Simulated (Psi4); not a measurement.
# C4H6 (1-butyne): levels of theory compared

Wanted: a comparison of 3 runs (r2SCAN/cc-pVDZ, revPBE/cc-pVDZ, wB97X/cc-pVDZ) of C4H6 (1-butyne). 

The calculation is run with Psi4 1.11.

## (1) The system as given

C4H6 has 10 atoms, charge 0, and is taken as a singlet. SMILES: `C#CCC`. The C4–H8 distance was set to 1.965 Å, away from the relaxed value. At this shape a bond of the SMILES string is far longer than usual.

Bond lengths: C1–C2 1.201 Å, C2–C3 1.453 Å, C3–C4 1.526 Å, C1–H5 1.064 Å, C3–H6 1.095 Å, C3–H7 1.095 Å, C4–H9 1.091 Å, C4–H10 1.091 Å. Some angles: C1–C2–C3 178.8°, C2–C3–C4 112.8°, C2–C1–H5 179.7°, C2–C3–H6 108.8°, C2–C3–H7 108.8°, C4–C3–H6 110.0°, C4–C3–H7 110.0°, C3–C4–H9 110.8°, C3–C4–H10 110.8°, H6–C3–H7 106.2°.

## (2) The energy at r2SCAN/cc-pVDZ (run 1)

Input file c4h6.xyz:

```xyz
10
C4H6
C     -1.201024     2.248608    -1.828034
C     -0.548674     1.457768    -1.203174
C      0.215136     0.488718    -0.435084
C     -0.667254    -0.421462     0.414996
H     -1.774034     2.951808    -2.384184
H      0.817836    -0.112312    -1.124014
H      0.924896     1.024358     0.204006
H      0.435830    -1.700320     1.420050
H     -1.253574     0.161808     1.126766
H     -1.361604    -0.983392    -0.211664
```

Input file c4h6.py:

```python
import psi4

psi4.set_memory('2200 MB')
psi4.set_num_threads(1)
psi4.core.set_output_file('run.log', False)

with open('c4h6.xyz') as f:
    atoms = ''.join(f.readlines()[2:])
mol = psi4.geometry('0 1\n' + atoms + 'symmetry c1\nno_reorient\nno_com')

psi4.set_options({
    'reference': 'rks',
    'puream': True,
    'e_convergence': 1e-09,
    'd_convergence': 1e-08,
    'scf_type': 'pk',
    'dft_radial_points': 99,
    'dft_spherical_points': 590,
})

result, w = psi4.energy("r2scan/cc-pVDZ", molecule=mol, return_wfn=True)
psi4.oeprop(w, "MULLIKEN_CHARGES", "DIPOLE", "WIBERG_LOWDIN_INDICES", title="R2SCAN")
print(f'r2scan/cc-pVDZ energy: {result:.10f} Eh')
```

On the command line:

```sh
python c4h6.py
```

run.log:

```text
[...]
  Running in c1 symmetry.
[...]
  Nuclear repulsion =  101.001368518188016
[...]
  Multiplicity = 1
[...]
  Nalpha       = 15
  Nbeta        = 15
[...]
    Number of basis functions: 86
[...]
   @RKS iter   1:  -155.22243278350393   -2.03942e-01   1.01111e-02 DIIS/ADIIS
[...]
   @RKS iter  13:  -155.74665043009810   -1.13687e-12   2.06378e-09 DIIS
[...]
    Orbital Energies [Eh]
    ---------------------
    Doubly Occupied:
       1A    -10.102864     2A    -10.083930     3A    -10.057581
       4A    -10.046945     5A     -0.778853     6A     -0.699071
       7A     -0.604928     8A     -0.502515     9A     -0.439591
      10A     -0.436427    11A     -0.378769    12A     -0.345282
      13A     -0.269723    14A     -0.250406    15A     -0.249628
[...]
  @RKS Final Energy:  -155.74665043009810
   => Energetics <=
    Nuclear Repulsion Energy =            101.0013685181880163
    One-Electron Energy =                -407.5488146014383801
    Two-Electron Energy =                 174.4125380963081966
    DFT Exchange-Correlation Energy =     -23.6117424431559364
    Empirical Dispersion Energy =           0.0000000000000000
    VV10 Nonlocal Energy =                  0.0000000000000000
    Total Energy =                       -155.7466504300981001
[...]
 Multipole Moments:
 ------------------------------------------------------------------------------------
     Multipole            Electronic (a.u.)      Nuclear  (a.u.)        Total (a.u.)
 ------------------------------------------------------------------------------------
 L = 1.  Multiply by 2.5417464519 to convert [e a0] to [Debye]
 Dipole X            :         29.0580618          -29.1424984           -0.0844366
 Dipole Y            :        -45.1393816           45.3227038            0.1833222
 Dipole Z            :         36.2777952          -36.4279028           -0.1501076
 Magnitude           :                                                    0.2515331
[...]
  Mulliken Charges: (a.u.)
   Center  Symbol    Alpha    Beta     Spin     Total
       1     C     3.20750  3.20750  0.00000 -0.41500
       2     C     2.85385  2.85385  0.00000  0.29230
       3     C     3.00468  3.00468  0.00000 -0.00936
       4     C     3.05934  3.05934  0.00000 -0.11868
       5     H     0.50040  0.50040  0.00000 -0.00079
       6     H     0.46290  0.46290  0.00000  0.07421
       7     H     0.46291  0.46291  0.00000  0.07419
       8     H     0.52244  0.52244  0.00000 -0.04489
       9     H     0.46299  0.46299  0.00000  0.07401
      10     H     0.46299  0.46299  0.00000  0.07401
[...]
```

Standard output:

```text
r2scan/cc-pVDZ energy: -155.7466504301 Eh
```

It took 48 s on 1 thread of Intel Xeon Platinum 8488C (Sapphire Rapids), shared host; peak memory 1.4 GiB.

## (3) The energy at revPBE/cc-pVDZ (run 2)

Input file c4h6.json:

```json
{
 "schema_name": "qcschema_input",
 "schema_version": 1,
 "molecule": {
  "schema_name": "qcschema_molecule",
  "schema_version": 2,
  "symbols": ["C", "C", "C", "C", "H", "H", "H", "H", "H", "H"],
  "geometry": [-2.26960643, 4.24925328, -3.45448361, -1.03684359, 2.75478227, -2.27366934, 0.40654812, 0.92354317, -0.8221896, -1.26092732, -0.79644775, 0.78422878, -3.3524384, 5.57810869, -4.50545479, 1.54548605, -0.21223892, -2.12407862, 1.74780013, 1.93575607, 0.38551547, 0.82359934, -3.21313912, 2.68350558, -2.36891154, 0.3057728, 2.12927915, -2.57305865, -1.85834155, -0.39998699],
  "molecular_charge": 0,
  "molecular_multiplicity": 1,
  "fix_symmetry": "c1",
  "fix_com": true,
  "fix_orientation": true
 },
 "driver": "energy",
 "model": {
  "method": "revpbe",
  "basis": "cc-pVDZ"
 },
 "keywords": {
  "puream": true,
  "e_convergence": 1e-09,
  "d_convergence": 1e-08,
  "scf_type": "pk",
  "dft_radial_points": 99,
  "dft_spherical_points": 590,
  "scf_properties": ["LOWDIN_CHARGES", "MAYER_INDICES", "DIPOLE"]
 }
}
```

On the command line:

```sh
psi4 --qcschema c4h6.json -n 1 --memory 2200MB
```

stdout:

```text
[...]
  Running in c1 symmetry.
[...]
  Nuclear repulsion =  101.001368576224081
[...]
  Multiplicity = 1
[...]
  Nalpha       = 15
  Nbeta        = 15
[...]
    Number of basis functions: 86
[...]
   @RKS iter   1:  -155.19799677719720   -7.82404e-02   1.09048e-02 ADIIS/DIIS
[...]
   @RKS iter  13:  -155.81072533884935   -3.38218e-11   7.94187e-09 DIIS
[...]
    Orbital Energies [Eh]
    ---------------------
    Doubly Occupied:
       1A     -9.959914     2A     -9.941894     3A     -9.912993
       4A     -9.903626     5A     -0.737584     6A     -0.660237
       7A     -0.573897     8A     -0.478666     9A     -0.420028
      10A     -0.417432    11A     -0.362272    12A     -0.330321
      13A     -0.257931    14A     -0.238259    15A     -0.238065
[...]
  @RKS Final Energy:  -155.81072533884935
   => Energetics <=
    Nuclear Repulsion Energy =            101.0013685762240812
    One-Electron Energy =                -407.6333160870402139
    Two-Electron Energy =                 174.5083256657206903
    DFT Exchange-Correlation Energy =     -23.6871034937539022
    Empirical Dispersion Energy =           0.0000000000000000
    VV10 Nonlocal Energy =                  0.0000000000000000
    Total Energy =                       -155.8107253388493518
[...]
 Multipole Moments:
 ------------------------------------------------------------------------------------
     Multipole            Electronic (a.u.)      Nuclear  (a.u.)        Total (a.u.)
 ------------------------------------------------------------------------------------
 L = 1.  Multiply by 2.5417464519 to convert [e a0] to [Debye]
 Dipole X            :         29.0631340          -29.1424984           -0.0793643
 Dipole Y            :        -45.1350969           45.3227038            0.1876069
 Dipole Z            :         36.2737282          -36.4279028           -0.1541746
 Magnitude           :                                                    0.2554699
[...]
```

The result, in JSON:

```text
{
 "driver": "energy",
 "model": {
  "method": "revpbe",
  "basis": "cc-pVDZ"
 },
 "success": true,
 "return_result": -155.81072533884935,
 "properties": {
  "calcinfo_nbasis": 86,
  "calcinfo_nmo": 86,
  "calcinfo_nalpha": 15,
  "calcinfo_nbeta": 15,
  "calcinfo_natom": 10,
  "nuclear_repulsion_energy": 101.00136857622408,
  "return_energy": -155.81072533884935,
  "scf_one_electron_energy": -407.6333160870402,
  "scf_two_electron_energy": 174.5083256657207,
  "scf_xc_energy": -23.687103493753902,
  "scf_dipole_moment": [-0.07936434267655557, 0.18760691172970922, -0.1541745895397213],
  "scf_total_energy": -155.81072533884935,
  "scf_iterations": 13
 }
}
```

Run time: 24 s. Hardware: 1 thread of Intel Xeon Platinum 8488C (Sapphire Rapids), shared host; peak memory 0.98 GiB.

## (4) Energy and gradient at wB97X/cc-pVDZ (run 3)

Input file job.dat:

```
memory 2.2 GB

molecule {
  0 1
  C     -2.26960643     4.24925328    -3.45448361
  C     -1.03684359     2.75478227    -2.27366934
  C      0.40654812     0.92354317    -0.82218960
  C     -1.26092732    -0.79644775     0.78422878
  H     -3.35243840     5.57810869    -4.50545479
  H      1.54548605    -0.21223892    -2.12407862
  H      1.74780013     1.93575607     0.38551547
  H      0.82359934    -3.21313912     2.68350558
  H     -2.36891154     0.30577280     2.12927915
  H     -2.57305865    -1.85834155    -0.39998699
  units bohr
  symmetry c1
}

set {
  basis cc-pVDZ
  puream true
  e_convergence 1e-09
  d_convergence 1e-08
  scf_type pk
  dft_radial_points 99
  dft_spherical_points 590
}

e, wfn = gradient("wb97x", return_wfn=True)
oeprop(wfn, "DIPOLE", "MAYER_INDICES", "LOWDIN_CHARGES")
```

On the command line:

```sh
psi4 -i job.dat -o job.out -n 1
```

job.out:

```text
[...]
  Running in c1 symmetry.
[...]
  Nuclear repulsion =  101.001368576224081
[...]
  Multiplicity = 1
[...]
  Nalpha       = 15
  Nbeta        = 15
[...]
    Number of basis functions: 86
[...]
   @RKS iter   1:  -155.58468088469920   -8.34756e-01   6.26752e-03 ADIIS/DIIS
[...]
   @RKS iter  12:  -155.79545640949482   -2.18279e-11   8.93571e-09 DIIS
[...]
  @RKS Final Energy:  -155.79545640949482
   => Energetics <=
    Nuclear Repulsion Energy =            101.0013685762240812
    One-Electron Energy =                -407.5160830834176409
    Two-Electron Energy =                 166.9049435847372820
    DFT Exchange-Correlation Energy =     -16.1856854870385369
    Empirical Dispersion Energy =           0.0000000000000000
    VV10 Nonlocal Energy =                  0.0000000000000000
    Total Energy =                       -155.7954564094948182
[...]
  -Total Gradient:
     Atom            X                  Y                   Z
    ------   -----------------  -----------------  -----------------
       1        0.006199282812    -0.007009581118     0.005499232430
       2       -0.000993352360     0.008552404429    -0.007243299538
       3       -0.012490306641     0.013307448710    -0.010373057516
       4       -0.032493204614     0.026031796266    -0.019640782631
       5        0.004001787194    -0.005232443874     0.004157228943
       6       -0.002339907370     0.002270922174     0.002748187450
       7       -0.002749798723    -0.002168505487    -0.002429601773
       8        0.046046142576    -0.052730580462     0.041392130389
       9       -0.003079909174     0.003419324643    -0.012980185266
      10       -0.002120672261     0.013559772869    -0.001129098731
[...]
 Multipole Moments:
 ------------------------------------------------------------------------------------
     Multipole            Electronic (a.u.)      Nuclear  (a.u.)        Total (a.u.)
 ------------------------------------------------------------------------------------
 L = 1.  Multiply by 2.5417464519 to convert [e a0] to [Debye]
 Dipole X            :         -1.0097100            0.9092415           -0.1004685
 Dipole Y            :          3.7757064           -3.5955051            0.1802014
 Dipole Z            :         -3.1500131            3.0038771           -0.1461360
 Magnitude           :                                                    0.2528284
[...]
```

Run time: 36 s. Hardware: 1 thread of Intel Xeon Platinum 8488C (Sapphire Rapids), shared host; peak memory 1 GiB.

## (5) All runs side by side

| run | level | task | energy (Eh) | dipole moment (D) | HOMO energy (eV) | LUMO energy (eV) | wall time |
| --- | --- | --- | --- | --- | --- | --- | --- |
| 1 | r2SCAN/cc-pVDZ | energy | -155.746650 | 0.64 | -6.79 | -2.56 | 48 s |
| 2 | revPBE/cc-pVDZ | energy | -155.810725 | 0.65 | -6.48 | -2.61 | 24 s |
| 3 | wB97X/cc-pVDZ | gradient | -155.795456 | 0.64 | -10.01 | 0.47 | 36 s |

## (6) Summary of results

| quantity | value |
| --- | --- |
| run 3: total energy | -155.79546 Eh |
| run 3: dipole moment | 0.64 D |
| run 3: HOMO energy | -10.01 eV |
| run 3: LUMO energy | 0.47 eV |
| run 3: HOMO–LUMO gap | 10.49 eV |
| run 3: largest force on an atom | 4.182 eV/Å |

**Reading.** The dipole moment (its size) runs from 0.64 D (r2SCAN/cc-pVDZ) to 0.65 D (revPBE/cc-pVDZ). The HOMO–LUMO gap runs from 3.87 eV (revPBE/cc-pVDZ) to 10.49 eV (wB97X/cc-pVDZ). Totals of different functionals can't be ranked against each other. In runs 1, 2, 3 a closed-shell determinant meets a far-stretched bond, which it describes badly. All runs together took 1.8 min, the longest 48 s.
